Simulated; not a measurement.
Computed with an electronic-structure code on PBE0-D4/def2-TZVP structures; ΔE is electronic, products minus reactants. CCSD(T)/CBS adds triple-zeta CCSD(T) − MP2 to the extrapolated MP2 energy (def2 sets, frozen cores). This one scheme is used for every species. DFT in def2-TZVPP. B3LYP here is the variant with VWN-RPA as its local correlation; programs differ in this. Each species was taken in one conformer, which may not be the lowest.

Consider the substitution at a C–N bond: `NCSCF` + H₂S → `FCSCS` + NH₃.

```csv
level,ΔE (eV)
r2SCAN-D4,-0.34
B2PLYP,-0.30
PBE0,-0.30
B3LYP,-0.26
HF/def2-TZVPP,-0.18
SCS-MP2/def2-TZVPP,-0.32
CCSD/def2-TZVPP,-0.27
CCSD/CBS(def2),-0.31
```

Task: What does CCSD(T)/CBS give? (An estimate is asked.)

Result: the program gave: -0.34 eV. The listed levels differ from it by 0.00, 0.04, 0.04, 0.08, 0.16, 0.02, 0.07, 0.03 eV.

Largest T1 diagnostic among the species: 0.012.

The D4 term adds −0.05 eV with B3LYP and −0.03 eV with PBE0; it sums over pairs of atoms, weighted by their polarisabilities, and B3LYP, whose exchange is more repulsive, gets the larger term. In def2-TZVPP, CCSD(T) changes the Hartree–Fock value by −0.12 eV (the triples alone add −0.03 eV) and MP2 changes it by −0.19 eV.

CCSD(T)/CBS has its own doubt, a few kJ/mol and more with outer-core shells, so smaller differences from it don't rank the levels.

Wall-clock times of runs on species here (3 to 11 atoms): PBE0-D4/def2-TZVPP single point (4 runs), 0.25 to 3.8 s each; CCSD(T)/def2-TZVPP single point (4 runs), 0.3 s to 2.3 min each. They ran on 2 to 4 threads of various AMD EPYC and Arm Neoverse processors (where recorded). Some hosts were shared, and the program was a development build.
